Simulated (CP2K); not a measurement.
# C2H7B− (SMILES [BH2-]CC): AM1

What is the vertical ionisation energy of C2H7B− at AM1? Input form: an ASE script.

Program for the calculation: CP2K 2026.2.

2 further runs of the same task are left out: 1 that didn't finish, 1 set aside as unsound or not needed.

### Step 1. Starting point

The species is C2H7B− (10 atoms), meant as a doublet with charge -1. As SMILES, `[BH2-]CC`. The coordinates come from a GFN2-xTB relaxation.

Bond lengths: B1–C2 1.643 Å, C2–C3 1.534 Å, B1–H4 1.240 Å, B1–H5 1.240 Å, C2–H6 1.103 Å, C2–H7 1.115 Å, C3–H8 1.102 Å, C3–H9 1.092 Å, C3–H10 1.091 Å. Some angles: B1–C2–C3 113.6°, B1–C2–H6 110.8°, B1–C2–H7 113.6°, C3–C2–H6 107.4°, C3–C2–H7 106.0°, C2–B1–H4 113.7°, C2–B1–H5 113.2°, C2–C3–H8 113.3°, C2–C3–H9 110.5°, C2–C3–H10 109.9°.

### Step 2. Energy and forces at AM1

Contents of molecule.xyz:

```xyz
10

B     -1.063020     0.937660    -0.525950
C      0.408910     0.257820    -0.261940
C      0.394820    -0.840850     0.809190
H     -1.876700     0.170780    -1.062180
H     -0.998360     2.034400    -1.100020
H      1.140520     1.019910     0.056130
H      0.855460    -0.205740    -1.172190
H      1.382490    -1.302420     0.972700
H      0.052970    -0.438350     1.765350
H     -0.297090    -1.633200     0.518910
```

Contents of job.py:

```python
import numpy as np
from ase.io import read
from ase.calculators.cp2k import CP2K

atoms = read("molecule.xyz")
atoms.set_cell([13.3, 13.7, 12.9])
atoms.center()
cp2k_input = """
&FORCE_EVAL
   METHOD QUICKSTEP
   &DFT
      CHARGE -1
      MULTIPLICITY 2
      UNRESTRICTED_KOHN_SHAM T
      # Quickstep
      &QS
         METHOD AM1
         EPS_DEFAULT 1.0E-10
         &SE
            &COULOMB
               CUTOFF [angstrom] 50
               RC_RANGE [angstrom] 0
            &END COULOMB
            &EXCHANGE
               CUTOFF [angstrom] 50
               RC_RANGE [angstrom] 0
            &END EXCHANGE
         &END SE
      &END QS
      # no periodic images
      &POISSON
         PERIODIC NONE
         POISSON_SOLVER ANALYTIC
      &END POISSON
      &SCF
         SCF_GUESS ATOMIC
         EPS_SCF 1.0E-07
         MAX_SCF 100
         &DIAGONALIZATION
            ALGORITHM STANDARD
         &END DIAGONALIZATION
         &MIXING
            METHOD DIRECT_P_MIXING
            ALPHA 0.4
         &END MIXING
      &END SCF
      &PRINT
         &MOMENTS
            PERIODIC F
            REFERENCE COM
            MAX_MOMENT 1
         &END MOMENTS
         &MO ON
            ENERGIES T
            OCCUPATION_NUMBERS T
            NDIGITS 6
            &EACH
               QS_SCF 0
            &END EACH
            ADD_LAST NUMERIC
         &END MO
         &HIRSHFELD OFF
         &END HIRSHFELD
      &END PRINT
   &END DFT
   &SUBSYS
   &END SUBSYS
&END FORCE_EVAL
"""
calc = CP2K(command="cp2k.psmp -s", label="calc", inp=cp2k_input, basis_set=None, basis_set_file=None, potential_file=None, pseudo_potential=None, xc=None, cutoff=None, max_scf=None, charge=None, uks=False,
            force_eval_method=None, print_level="LOW", poisson_solver=None, stress_tensor=False)
atoms.calc = calc
print("E / eV:", round(atoms.get_potential_energy(), 6))
forces = atoms.get_forces()
print(np.array2string(forces, precision=5, suppress_small=True))
print("largest force / (eV/A): %.4f" % np.linalg.norm(forces, axis=1).max())
```

Run with:

```console
OMP_NUM_THREADS=1 python job.py
```

Log:

```text
E / eV: -420.371296
[[ 1.43309 -0.72424  0.03798]
 [-1.49457 -0.36257  0.32908]
 [-0.19871  1.18659 -1.07504]
 [ 0.66941  0.42755  0.27258]
 [ 0.13422 -0.7783   0.25876]
 [-0.0216   0.56816  0.15108]
 [-0.30199  0.05866 -0.37182]
 [ 0.62676 -0.11827 -0.04207]
 [-0.24936  0.4155   0.75771]
 [-0.59723 -0.67307 -0.31826]]
largest force / (eV/A): 1.6134
```

calc.out (excerpt; [...] marks lines left out):

```text
CP2K| version string:                                       CP2K version 2026.2
[...]
 GLOBAL| Method name                                                        CP2K
[...]
 GLOBAL| Run type                                                   ENERGY_FORCE
[...]
 *** WARNING in qs_kind_types.F:2264 :: Information provided in the input ***
 *** file regarding BASIS for KIND <B> will be ignored!                   ***
 *** WARNING in qs_kind_types.F:2264 :: Information provided in the input ***
 *** file regarding BASIS for KIND <C> will be ignored!                   ***
 *** WARNING in qs_kind_types.F:2264 :: Information provided in the input ***
 *** file regarding BASIS for KIND <H> will be ignored!                   ***
[...]
  *** SCF run converged in    25 steps ***
[...]
 SE_DIPOLE| Moment [Debye]         -4.07127244       3.52111566      -2.42853963
 SE_DIPOLE| Derivative [a.u.]       0.00000000       0.00000000       0.00000000
 ENERGY| Total FORCE_EVAL ( QS ) energy [hartree]            -15.448361530173724
[...]
```

It took 0.91 s on 1 thread of Arm Neoverse V1, shared host.

### Step 3. Singlet neutral C2H7B at the same level

molecule.xyz is that of step 2.

Contents of cp2k_ase.py:

```python
import numpy as np
from ase.io import read
from ase.calculators.cp2k import CP2K

atoms = read("molecule.xyz")
atoms.set_cell([13.3, 13.7, 12.9])
atoms.center()
template = """
&FORCE_EVAL
   METHOD Quickstep
   &DFT
      &QS
         METHOD AM1
         EPS_DEFAULT 1.0E-10
         &SE
            &COULOMB
               CUTOFF [angstrom] 50
               RC_RANGE [angstrom] 0
            &END COULOMB
            &EXCHANGE
               CUTOFF [angstrom] 50
               RC_RANGE [angstrom] 0
            &END EXCHANGE
         &END SE
      &END QS
      ! no periodic images
      &POISSON
         PERIODIC NONE
         POISSON_SOLVER ANALYTIC
      &END POISSON
      ! self-consistent field
      &SCF
         SCF_GUESS ATOMIC
         EPS_SCF 1.0E-07
         MAX_SCF 40
         &OT
            MINIMIZER DIIS
            PRECONDITIONER FULL_SINGLE_INVERSE
         &END OT
         &OUTER_SCF
            EPS_SCF 1.0E-07
            MAX_SCF 10
         &END OUTER_SCF
      &END SCF
      ! extra output
      &PRINT
         &MOMENTS
            PERIODIC F
            REFERENCE COM
            MAX_MOMENT 1
         &END MOMENTS
         &MO_CUBES
            NLUMO 1
            NHOMO -1
            WRITE_CUBE F
         &END MO_CUBES
         &HIRSHFELD OFF
         &END HIRSHFELD
      &END PRINT
   &END DFT
   &SUBSYS
   &END SUBSYS
&END FORCE_EVAL
"""
cp2k = CP2K(command="cp2k.psmp -s", label="gas", inp=template, basis_set=None, basis_set_file=None, potential_file=None, pseudo_potential=None, xc=None, cutoff=None, max_scf=None, charge=None, uks=False,
            force_eval_method=None, print_level="LOW", poisson_solver=None, stress_tensor=False)
atoms.calc = cp2k
print("E / eV:", round(atoms.get_potential_energy(), 6))
forces = atoms.get_forces()
print(np.array2string(forces, precision=5, suppress_small=True))
print("largest force / (eV/A): %.4f" % np.linalg.norm(forces, axis=1).max())
```

Run with:

```console
OMP_NUM_THREADS=1 python cp2k_ase.py
```

Log:

```text
E / eV: -420.495695
[[ 3.58113 -1.83394 -4.35606]
 [-2.24405  0.0996   1.76693]
 [-0.13336  1.04855 -0.98549]
 [ 0.30638  0.84805  1.80536]
 [-0.41369 -0.71716  1.80666]
 [-0.01454  0.5728   0.10574]
 [-0.79057  0.28024 -0.48043]
 [ 0.54651 -0.01704 -0.11781]
 [-0.23278  0.4191   0.78533]
 [-0.60503 -0.70019 -0.33022]]
largest force / (eV/A): 5.9299
```

gas.out (excerpt; [...] marks lines left out):

```text
CP2K| version string:                                       CP2K version 2026.2
[...]
 GLOBAL| Method name                                                        CP2K
[...]
 GLOBAL| Run type                                                   ENERGY_FORCE
[...]
 *** WARNING in qs_kind_types.F:2264 :: Information provided in the input ***
 *** file regarding BASIS for KIND <B> will be ignored!                   ***
 *** WARNING in qs_kind_types.F:2264 :: Information provided in the input ***
 *** file regarding BASIS for KIND <C> will be ignored!                   ***
 *** WARNING in qs_kind_types.F:2264 :: Information provided in the input ***
 *** file regarding BASIS for KIND <H> will be ignored!                   ***
[...]
  *** SCF run converged in    16 steps ***
[...]
 SE_DIPOLE| Moment [Debye]          0.01822079      -0.00425112      -0.56956752
 SE_DIPOLE| Derivative [a.u.]       0.00000000       0.00000000       0.00000000
 *** WARNING in qs_scf_post_se.F:140 :: Printing of MO cube files not ***
 *** implemented for Semi-Empirical method.                           ***
 ENERGY| Total FORCE_EVAL ( QS ) energy [hartree]            -15.452933126305748
[...]
```

Wall time 1.3 s (1 thread of Arm Neoverse V1, shared host).

### Step 4. What came out

At AM1:

| quantity | value |
| --- | --- |
| doublet C2H7B−: total energy | -15.44836 Eh |
| doublet C2H7B−: HOMO energy (highest over α and β) | -0.19 eV |
| doublet C2H7B−: heat of formation | 29.4 kcal/mol |
| singlet neutral C2H7B: total energy | -15.45293 Eh |
| singlet neutral C2H7B: dipole moment | 0.57 D |
| singlet neutral C2H7B: heat of formation | 26.5 kcal/mol |
| vertical detachment energy (to the singlet neutral) | -0.124 eV |

In words: The species is unbound against losing an electron at this level, by 0.12 eV (−2.9 kcal/mol); missing correlation or diffuse functions can give that sign where the real anion is bound. Only the singlet of the ionised species was computed; a triplet could lie lower.
